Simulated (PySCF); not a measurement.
# C4H9O+ (SMILES C/C=[O+]/CC): levels of theory compared

Aim: a comparison of 5 runs (HF/STO-3G, HF/3-21G, B3LYP/6-31G*, BLYP/cc-pVDZ, PBE0/aug-cc-pVDZ) of C4H9O+. The job is set up through a Python script.

Program for the calculation: PySCF 2.14.0.

### Step 1. The molecule

C4H9O+: 14 atoms, total charge +1, spin state singlet. As SMILES, `C/C=[O+]/CC`. The shape is that of a PBE0-D4/def2-TZVP optimisation. This is one conformer, not always the lowest.

Bond lengths: C1–C2 1.450 Å, C2–O3 1.244 Å, O3–C4 1.487 Å, C4–C5 1.498 Å, C1–H6 1.099 Å, C1–H7 1.087 Å, C1–H8 1.099 Å, C2–H9 1.096 Å, C4–H10 1.092 Å, C4–H11 1.089 Å, C5–H12 1.091 Å, C5–H13 1.090 Å, C5–H14 1.092 Å. Some angles: C1–C2–O3 121.1°, C2–O3–C4 121.8°, O3–C4–C5 108.6°, C1–C2–H9 120.6°, O3–C2–H9 118.3°, C2–C1–H6 108.1°, C2–C1–H7 112.9°, C2–C1–H8 108.2°, O3–C4–H10 107.1°, O3–C4–H11 103.1°.

### Step 2. Energy and forces at HF/STO-3G (run 1)

Contents of run.py:

```python
import pyscf.grad
from pyscf import gto, scf

mol = gto.M(
    atom='''
C       -0.447800       1.942400      -1.423300
C       -0.550200       0.613500      -0.852400
O       -0.191800       0.388000       0.316800
C       -0.279000      -0.970600       0.915000
C        1.104100      -1.428800       1.261500
H       -1.445800       2.243300      -1.770700
H       -0.036400       2.670300      -0.728000
H        0.157600       1.877200      -2.337700
H       -0.948200      -0.219300      -1.443400
H       -0.788700      -1.608500       0.190000
H       -0.908600      -0.814700       1.790300
H        1.723200      -1.559400       0.372800
H        1.591300      -0.736700       1.948700
H        1.020300      -2.396800       1.760500
''',
    spin=0,
    charge=1,
    basis='sto-3g',
    max_memory=1860,
    verbose=4,
)

mf = scf.RHF(mol)
mf.conv_tol = 1e-10
mf.kernel()
if not mf.converged:
    mf = mf.newton().run(mf.mo_coeff, mf.mo_occ)

e_final = mf.e_tot
print('E(%s) = %.9f' % ('HF', e_final))
grad = mf.Gradients().kernel()
dip = mf.dip_moment()
pop, q = mf.mulliken_pop()
```

Command:

```sh
$ OMP_NUM_THREADS=1 python run.py
```

The program printed:

```text
PySCF version 2.14.0

[... 68 lines left out ...]
converged SCF energy = -228.505404058939
[... 13 lines left out ...]
WARN: System has nonzero charge 1; the dipole moment is origin-dependent.
[... 2 lines left out ...]
Dipole moment(X, Y, Z, Debye): -1.98610,  0.46337, -1.94484
[... 49 lines left out ...]
charge of   13H =      0.11770
```

Wall time 5.1 s (1 thread of Intel Xeon at 2.50GHz (Skylake/Cascade Lake), shared host); peak memory 0.12 GiB.

### Step 3. Energy and forces at HF/3-21G (run 2)

Contents of geometry.xyz:

```xyz
14

C     -0.447800     1.942400    -1.423300
C     -0.550200     0.613500    -0.852400
O     -0.191800     0.388000     0.316800
C     -0.279000    -0.970600     0.915000
C      1.104100    -1.428800     1.261500
H     -1.445800     2.243300    -1.770700
H     -0.036400     2.670300    -0.728000
H      0.157600     1.877200    -2.337700
H     -0.948200    -0.219300    -1.443400
H     -0.788700    -1.608500     0.190000
H     -0.908600    -0.814700     1.790300
H      1.723200    -1.559400     0.372800
H      1.591300    -0.736700     1.948700
H      1.020300    -2.396800     1.760500
```

Contents of run.py:

```python
# CC=[O+]CC
from pyscf import gto

mol = gto.M(
    atom='geometry.xyz',
    charge=1,
    basis='3-21g',
    verbose=3,
    max_memory=1860,
)

calc0 = mol.RHF()
calc0.conv_tol = 1e-10
calc0.kernel()
if not calc0.converged:
    calc0 = calc0.newton().run(calc0.mo_coeff, calc0.mo_occ)

energy = calc0.e_tot
print(f'total energy: {energy:.8f} hartree')
grad = calc0.nuc_grad_method().kernel()
calc0.analyze()
```

Command:

```sh
$ OMP_NUM_THREADS=1 python run.py
```

The program printed:

```text
converged SCF energy = -230.025384333753
[... 16 lines left out ...]
MO #7   energy= -1.29671092968586  occ= 2
[... 7 lines left out ...]
MO #15  energy= -0.768679267397999 occ= 2
[... 7 lines left out ...]
MO #23  energy= 0.101411166731517  occ= 0
[... 7 lines left out ...]
MO #31  energy= 0.208341766926116  occ= 0
[... 7 lines left out ...]
MO #39  energy= 0.765137807639723  occ= 0
[... 7 lines left out ...]
MO #47  energy= 1.05525734502429   occ= 0
[... 7 lines left out ...]
MO #55  energy= 1.27629630033787   occ= 0
[... 7 lines left out ...]
MO #63  energy= 3.27721862626711   occ= 0
[... 16 lines left out ...]
WARN: System has nonzero charge 1; the dipole moment is origin-dependent.
Location of origin: [0. 0. 0.]

Dipole moment(X, Y, Z, Debye): -2.10326,  0.34261, -2.40968
```

Wall time 6.3 s (1 thread of Intel Xeon at 2.50GHz (Skylake/Cascade Lake), shared host); peak memory 0.14 GiB.

Runs 3 to 4 aren't shown in full; the table further down has their settings and results.

### Step 4. Energy and forces at PBE0/aug-cc-pVDZ (run 5)

Contents of mol.xyz:

```xyz
14
C4H9O
C     -0.447800     1.942400    -1.423300
C     -0.550200     0.613500    -0.852400
O     -0.191800     0.388000     0.316800
C     -0.279000    -0.970600     0.915000
C      1.104100    -1.428800     1.261500
H     -1.445800     2.243300    -1.770700
H     -0.036400     2.670300    -0.728000
H      0.157600     1.877200    -2.337700
H     -0.948200    -0.219300    -1.443400
H     -0.788700    -1.608500     0.190000
H     -0.908600    -0.814700     1.790300
H      1.723200    -1.559400     0.372800
H      1.591300    -0.736700     1.948700
H      1.020300    -2.396800     1.760500
```

Contents of calc.py:

```python
import pyscf.grad
from pyscf import gto, dft

system = gto.M(
    atom='mol.xyz',
    max_memory=1860,
    basis='aug-cc-pvdz',
    verbose=4,
    charge=1,
)

mf = dft.RKS(system)
mf.xc = 'pbe0'
mf.grids.level = 5
mf.conv_tol = 1e-10
mf.kernel()
if not mf.converged:
    mf = mf.newton().run(mf.mo_coeff, mf.mo_occ)

e_final = mf.e_tot
print('E(%s) = %.9f' % ('PBE0', e_final))
grad = mf.Gradients().kernel()
dip = mf.dip_moment()
pop, q = mf.mulliken_pop()
```

Command:

```sh
$ OMP_NUM_THREADS=1 python calc.py
```

The program printed:

```text
PySCF version 2.14.0

[... 81 lines left out ...]
converged SCF energy = -232.52766950727
[... 14 lines left out ...]
WARN: System has nonzero charge 1; the dipole moment is origin-dependent.
[... 2 lines left out ...]
Dipole moment(X, Y, Z, Debye): -1.68285,  0.78849, -1.97451
[... 211 lines left out ...]
charge of   13H =     -0.07153
```

Wall time 5.6 min (1 thread of Intel Xeon at 2.50GHz (Skylake/Cascade Lake), shared host); peak memory 3 GiB.

### Step 5. The series

| run | level | Cartesian functions | integration grid | energy (Eh) | HOMO energy (eV) | LUMO energy (eV) | HOMO–LUMO gap (eV) | wall time |
| --- | --- | --- | --- | --- | --- | --- | --- | --- |
| 1 | HF/STO-3G | no | – | -228.505404 | -18.10 | -1.52 | 16.58 | 5.1 s |
| 2 | HF/3-21G | no | – | -230.025384 | -18.50 | -3.28 | 15.22 | 6.3 s |
| 3 | B3LYP/6-31G* (Cartesian functions) | yes | 5 | -232.785334 | -14.63 | -7.83 | 6.80 | 81 s |
| 4 | BLYP/cc-pVDZ | no | 5 | -232.676264 | -13.25 | -8.57 | 4.68 | 2.3 min |
| 5 | PBE0/aug-cc-pVDZ | no | 5 | -232.527670 | -14.83 | -7.67 | 7.16 | 5.6 min |

### Step 6. What came out

| quantity | value |
| --- | --- |
| run 5: total energy | -232.52767 Eh |
| run 5: HOMO energy | -14.83 eV |
| run 5: LUMO energy | -7.67 eV |
| run 5: HOMO–LUMO gap | 7.16 eV |
| run 5: largest force on an atom | 0.437 eV/Å |

**Reading.** The HOMO–LUMO gap runs from 4.68 eV (BLYP/cc-pVDZ) to 16.58 eV (HF/STO-3G). The two ends differ in method and basis. Totals of different functionals can't be ranked against each other. In run 1 the basis is minimal, so the values are rough. All runs together took 9.4 min, the longest 5.6 min.
